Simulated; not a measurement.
CH₂OS₂, closed shell: a relaxation.

The input file, in.yaml:

```yaml
crystal:
  periodic: [false, false, false]
  atoms:
    - {symbol: H, position_ang: [1.181247, -0.398855, -1.140620]}
    - {symbol: O, position_ang: [0.126839, -0.981188, -0.567482]}
    - {symbol: C, position_ang: [0.107821, 0.154710, -0.013463]}
    - {symbol: S, position_ang: [-1.066304, 0.632816, 1.159016]}
    - {symbol: S, position_ang: [1.377876, 1.130355, -0.573770]}
    - {symbol: H, position_ang: [-1.727380, -0.537838, 1.136318]}
basis:
  gaussian: {orbitals: pcseg-2}
hamiltonian: {xc: hf}
relax: {f_tol: 0.01, max_steps: 60, escape_saddle: true}
```

Command:

```bash
dft run in.yaml --threads 2 --pin off --events-out ev --progress --plain --max-ram 4352MiB
```

The run's output:

```
Error: invalid value for `relax.escape_saddle`: a Gaussian basis doesn't support `true`; leave it out, and run phonons on the result
```

The run took about 0.05 s on 2 CPU threads of an Intel Xeon Platinum 8488C (shared host).


The program refused the input.